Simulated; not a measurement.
Job for the program: R-B2PLYP/def2-TZVPPD on H2O (SMILES O). Files ending in .json are basis or fitting sets from the Basis Set Exchange.

Input:
```yaml
crystal:
  periodic: [false, false, false]
  atoms:
    - {symbol: O, position_ang: [0.04092865, 0.33230201, 0.25285459]}
    - {symbol: H, position_ang: [0.79409459, 0.84827547, -0.05584907]}
    - {symbol: H, position_ang: [0.18620983, -0.56719311, -0.06111981]}
basis:
  gaussian:
    orbitals: def2-TZVPPD.json
hamiltonian:
  xc: {name: B2PLYP}
magnetization: {spin_polarized: false}
correlation: {electrons: outside_noble_gas}
scf: {lower_state_search: off}
```

Task: What total energy does the run end on?

Result: -76.4164 hartree.
